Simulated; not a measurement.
Input (CCSD(T)/aug-cc-pVDZ):

Input:
```yaml
crystal:
  periodic: [false, false, false]
  atoms:
    - {symbol: C, position_ang: [1.37760322, 0.01843291, 0.01132496]}
    - {symbol: C, position_ang: [0.10270912, 0.44661529, -0.00225393]}
    - {symbol: H, position_ang: [2.05690146, 0.90275969, 0.01081884]}
    - {symbol: H, position_ang: [-0.21628020, 1.51104003, -0.01231293]}
    - {symbol: C, position_ang: [-1.08779556, -0.49380738, -0.00560757]}
    - {symbol: H, position_ang: [-0.72120087, -1.52504187, 0.00461626]}
    - {symbol: H, position_ang: [-1.74458285, -0.35197269, 0.86878207]}
    - {symbol: H, position_ang: [-1.72993823, -0.36423013, -0.89268502]}
basis:
  gaussian:
    orbitals: aug-cc-pVDZ
total_charge: -1
magnetization: {spin_polarized: false}
correlation: {method: ccsd_t, electrons: outside_noble_gas}
output: {forces: true}
```

End of the output:

```
cycle  14  -13.17688377 eV  change   -3.0e-6 eV  update   1.4e-5
cycle  15  -13.17689541 eV  change   -1.2e-5 eV  update   6.5e-6
cycle  16  -13.17689736 eV  change   -1.9e-6 eV  update   3.0e-6
perturbative correction -0.55040757 eV, -0.0202271052 hartree
the calculation of the forces begins
Total energy: -3181.55987922 eV, -116.9201690225 hartree
Atom 0 at     1.377603     0.018433     0.011325 Å, force     1.285561    -0.607468     0.014915 eV/Å
Atom 1 at     0.102709     0.446615    -0.002254 Å, force    -1.228353     0.259312    -0.012017 eV/Å
Atom 2 at     2.056901     0.902760     0.010819 Å, force     0.310719     0.249377     0.000848 eV/Å
Atom 3 at    -0.216280     1.511040    -0.012313 Å, force    -0.011389     0.418760    -0.003009 eV/Å
Atom 4 at    -1.087796    -0.493807    -0.005608 Å, force    -0.093909    -0.015920    -0.000670 eV/Å
Atom 5 at    -0.721201    -1.525042     0.004616 Å, force     0.151379    -0.448359     0.004379 eV/Å
Atom 6 at    -1.744583    -0.351973     0.868782 Å, force    -0.209867     0.074545     0.342039 eV/Å
Atom 7 at    -1.729938    -0.364230    -0.892685 Å, force    -0.204142     0.069754    -0.346485 eV/Å
Dipole moment:    -0.984807     0.308611    -0.010335 e Å
```

It need not be the lowest isomer of its formula. Whether it binds its extra electron was not tested at this geometry.
